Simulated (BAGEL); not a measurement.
**RI-MP2/cc-pVDZ (density fitting with qzvpp-jkfit) run of C3H7N (allylamine)**

Aim: the energy change on altering one bond length of C3H7N (allylamine) at RI-MP2/cc-pVDZ (density fitting with qzvpp-jkfit), from 2 runs. 

The calculation is run with BAGEL 1.2.2.

## Step 1: The molecule

C3H7N: 11 atoms, total charge 0, spin state singlet. As SMILES, `C=CCN`. The shape is that of a PBE0-D4/def2-TZVP optimisation. This is one conformer, not always the lowest.

Bond lengths: C1–C2 1.324 Å, C2–C3 1.493 Å, C3–N4 1.460 Å, C1–H5 1.084 Å, C1–H6 1.086 Å, C2–H7 1.090 Å, C3–H8 1.104 Å, C3–H9 1.094 Å, N4–H10 1.013 Å, N4–H11 1.013 Å. Some angles: C1–C2–C3 125.0°, C2–C3–N4 110.9°, C1–C2–H7 119.2°, C3–C2–H7 115.8°, C2–C1–H5 121.7°, C2–C1–H6 121.3°, C2–C3–H8 108.2°, C2–C3–H9 109.2°, N4–C3–H8 113.1°, N4–C3–H9 108.5°.

## Step 2: The energy at RI-MP2/cc-pVDZ (density fitting with qzvpp-jkfit)

The input, mp2.json:

```json
{ "bagel" : [

{
  "title" : "molecule",
  "basis" : "cc-pvdz.json",
  "df_basis" : "qzvpp-jkfit",
  "angstrom" : true,
  "geometry" : [
    { "atom" : "C", "xyz" : [   -1.453500,    1.148100,    0.066900 ] },
    { "atom" : "C", "xyz" : [   -0.784900,    0.007900,    0.141900 ] },
    { "atom" : "C", "xyz" : [    0.695900,   -0.109000,    0.287800 ] },
    { "atom" : "N", "xyz" : [    1.260500,   -0.926300,   -0.781800 ] },
    { "atom" : "H", "xyz" : [   -2.533800,    1.169900,   -0.018000 ] },
    { "atom" : "H", "xyz" : [   -0.941600,    2.105200,    0.088300 ] },
    { "atom" : "H", "xyz" : [   -1.333700,   -0.933200,    0.111900 ] },
    { "atom" : "H", "xyz" : [    0.913400,   -0.503600,    1.295300 ] },
    { "atom" : "H", "xyz" : [    1.142700,    0.887900,    0.235000 ] },
    { "atom" : "H", "xyz" : [    2.254700,   -1.053000,   -0.637100 ] },
    { "atom" : "H", "xyz" : [    0.845600,   -1.850900,   -0.769800 ] }
  ]
},
{
  "title" : "hf"
},
{
  "title" : "mp2",
  "ncore" : 4
}

]}
```

The basis set cc-pVDZ is read from a file made from the Basis Set Exchange's data (not shown).

Launch:

```sh
$ BAGEL_NUM_THREADS=1 BAGEL mp2.json > mp2.out
```

Standard output:

```text
* using 1 threads per process

  ===============================================================
  ===============================================================

  *** Geometry ***

  { "atom" : "C", "xyz" : [     -2.746717,      2.169595,      0.126423 ] },
  { "atom" : "C", "xyz" : [     -1.483246,      0.014929,      0.268152 ] },
  { "atom" : "C", "xyz" : [      1.315060,     -0.205980,      0.543863 ] },
  { "atom" : "N", "xyz" : [      2.382000,     -1.750453,     -1.477388 ] },
  { "atom" : "H", "xyz" : [     -4.788188,      2.210791,     -0.034015 ] },
  { "atom" : "H", "xyz" : [     -1.779366,      3.978251,      0.166863 ] },
  { "atom" : "H", "xyz" : [     -2.520328,     -1.763492,      0.211460 ] },
  { "atom" : "H", "xyz" : [      1.726076,     -0.951666,      2.447762 ] },
  { "atom" : "H", "xyz" : [      2.159390,      1.677888,      0.444086 ] },
  { "atom" : "H", "xyz" : [      4.260765,     -1.989882,     -1.203945 ] },
  { "atom" : "H", "xyz" : [      1.597952,     -3.497694,     -1.454711 ] },

  Number of auxiliary basis functions:      428

  Since a DF basis is specified, we compute 2- and 3-index integrals:
    o Being stored without compression. Storage requirement is 0.028 GB

  Number of basis functions:       91
  Number of electrons      :       32

    * METHOD: MOLECULE                             0.21

  *** RHF ***

  === Nuclear Repulsion ===
   118.0277622794

      * DIIS with orbital gradients will be used.

  === RHF iteration (cc-pvdz.json) ===
      0       -171.90763624          0.01603061           0.05
      1       -172.06925849          0.00791984           0.05
      2       -172.10411983          0.00159168           0.05
      3       -172.10598384          0.00034280           0.05
      4       -172.10605748          0.00007801           0.05
      5       -172.10606348          0.00002364           0.05
      6       -172.10606419          0.00001343           0.05
      7       -172.10606438          0.00000339           0.05
      8       -172.10606440          0.00000120           0.05
      9       -172.10606440          0.00000039           0.05
     10       -172.10606440          0.00000015           0.05
     11       -172.10606440          0.00000006           0.05
     12       -172.10606440          0.00000002           0.05
     13       -172.10606440          0.00000001           0.05
     14       -172.10606440          0.00000000           0.05
    * SCF iteration converged.

    * Permanent dipole moment:
           (   -0.185510,     0.318311,    -0.439902) a.u.

    * METHOD: HF                                   0.86

  *** RHF ***

  === Nuclear Repulsion ===
   118.0277622794

      * DIIS with orbital gradients will be used.

  === RHF iteration (cc-pvdz.json) ===
      0       -172.10606440          0.00000000           0.04
    * SCF iteration converged.

    * Permanent dipole moment:
           (   -0.185510,     0.318311,    -0.439902) a.u.

  === DF-MP2 calculation ===

    * freezing 4 orbitals
    * 3-index integral transformation done
    * assembly done

      MP2 correlation energy:   -0.5827772742      0.04

      MP2 total energy:       -172.6888416742

    * METHOD: MP2                                  0.16

  ===============================================================
```

Run time: 1.4 s. Hardware: 1 thread of Arm Neoverse V1, shared host; peak memory 0.11 GiB.

## Step 3: The distorted shape

The input, input.json:

```json
{ "bagel": [

{
  "title": "molecule",
  "basis": "cc-pvdz.json",
  "df_basis": "qzvpp-jkfit",
  "angstrom": true,
  "geometry": [
    { "atom": "C", "xyz": [      -0.913325,       1.137200,       0.109352 ] },
    { "atom": "C", "xyz": [      -0.244725,      -0.003000,       0.184352 ] },
    { "atom": "C", "xyz": [       1.236075,      -0.119900,       0.330252 ] },
    { "atom": "N", "xyz": [       1.800675,      -0.937200,      -0.739348 ] },
    { "atom": "H", "xyz": [      -2.533800,       1.169900,      -0.018000 ] },
    { "atom": "H", "xyz": [      -0.401425,       2.094300,       0.130752 ] },
    { "atom": "H", "xyz": [      -0.793525,      -0.944100,       0.154352 ] },
    { "atom": "H", "xyz": [       1.453575,      -0.514500,       1.337752 ] },
    { "atom": "H", "xyz": [       1.682875,       0.877000,       0.277452 ] },
    { "atom": "H", "xyz": [       2.794875,      -1.063900,      -0.594648 ] },
    { "atom": "H", "xyz": [       1.385775,      -1.861800,      -0.727348 ] }
  ]
},

{ "title": "hf" },

{ "title": "mp2", "ncore": 4 }

]}
```

The basis set cc-pVDZ is read from a file made from the Basis Set Exchange's data (not shown).

Launch:

```sh
$ BAGEL_NUM_THREADS=1 BAGEL input.json > input.out
```

Standard output:

```text
* using 1 threads per process

  ===============================================================
  ===============================================================

  *** Geometry ***

  { "atom" : "C", "xyz" : [     -1.725934,      2.148997,      0.206645 ] },
  { "atom" : "C", "xyz" : [     -0.462463,     -0.005669,      0.348375 ] },
  { "atom" : "C", "xyz" : [      2.335843,     -0.226578,      0.624086 ] },
  { "atom" : "N", "xyz" : [      3.402783,     -1.771051,     -1.397165 ] },
  { "atom" : "H", "xyz" : [     -4.788188,      2.210791,     -0.034015 ] },
  { "atom" : "H", "xyz" : [     -0.758583,      3.957653,      0.247085 ] },
  { "atom" : "H", "xyz" : [     -1.499545,     -1.784090,      0.291683 ] },
  { "atom" : "H", "xyz" : [      2.746859,     -0.972264,      2.527985 ] },
  { "atom" : "H", "xyz" : [      3.180173,      1.657290,      0.524308 ] },
  { "atom" : "H", "xyz" : [      5.281548,     -2.010480,     -1.123722 ] },
  { "atom" : "H", "xyz" : [      2.618735,     -3.518292,     -1.374489 ] },

  Number of auxiliary basis functions:      428

  Since a DF basis is specified, we compute 2- and 3-index integrals:
    o Being stored without compression. Storage requirement is 0.028 GB

  Number of basis functions:       91
  Number of electrons      :       32

    * METHOD: MOLECULE                             0.21

  *** RHF ***

  === Nuclear Repulsion ===
   116.4416695847

      * DIIS with orbital gradients will be used.

  === RHF iteration (cc-pvdz.json) ===
      0       -171.80991307          0.01623582           0.04
      1       -171.97494576          0.00850143           0.04
      2       -172.01564898          0.00162426           0.04
      3       -172.01784497          0.00035457           0.05
      4       -172.01793120          0.00010692           0.04
      5       -172.01794593          0.00004436           0.04
      6       -172.01794829          0.00001699           0.04
      7       -172.01794876          0.00000630           0.05
      8       -172.01794881          0.00000202           0.05
      9       -172.01794882          0.00000073           0.04
     10       -172.01794882          0.00000028           0.04
     11       -172.01794882          0.00000014           0.04
     12       -172.01794882          0.00000005           0.04
     13       -172.01794882          0.00000002           0.04
     14       -172.01794882          0.00000001           0.04
    * SCF iteration converged.

    * Permanent dipole moment:
           (   -0.456487,     0.388537,    -0.459586) a.u.

    * METHOD: HF                                   0.80

  *** RHF ***

  === Nuclear Repulsion ===
   116.4416695847

      * DIIS with orbital gradients will be used.

  === RHF iteration (cc-pvdz.json) ===
      0       -172.01794882          0.00000000           0.04
    * SCF iteration converged.

    * Permanent dipole moment:
           (   -0.456487,     0.388537,    -0.459586) a.u.

  === DF-MP2 calculation ===

    * freezing 4 orbitals
    * 3-index integral transformation done
    * assembly done

      MP2 correlation energy:   -0.5918512280      0.04

      MP2 total energy:       -172.6098000449

    * METHOD: MP2                                  0.15

  ===============================================================
```

Run time: 1.3 s. Hardware: 1 thread of Arm Neoverse V1, shared host; peak memory 0.11 GiB.

## Step 4: Results

Level: RI-MP2/cc-pVDZ (density fitting with qzvpp-jkfit), 4 core orbitals frozen.

```
                                                         quantity          value
                                        first shape: total energy  -172.68884 Eh
         first shape: correlation energy (4 core orbitals frozen)     -582.8 mEh
                                    distorted shape: total energy  -172.60980 Eh
     distorted shape: correlation energy (4 core orbitals frozen)     -591.9 mEh
energy change with the C1–H5 bond stretched from 1.084 to 1.626 Å       2.151 eV
```

One bond (distorted shape) is far stretched, which a spin-restricted single reference describes badly; perturbation theory on it can break down and give far too much correlation. With the C1–H5 bond stretched from 1.084 to 1.626 Å the energy rises by 2.15 eV (50 kcal/mol). The first shape isn't relaxed at this level, so the change isn't measured from a minimum. A restricted reference can't describe the breaking bond well at this length.
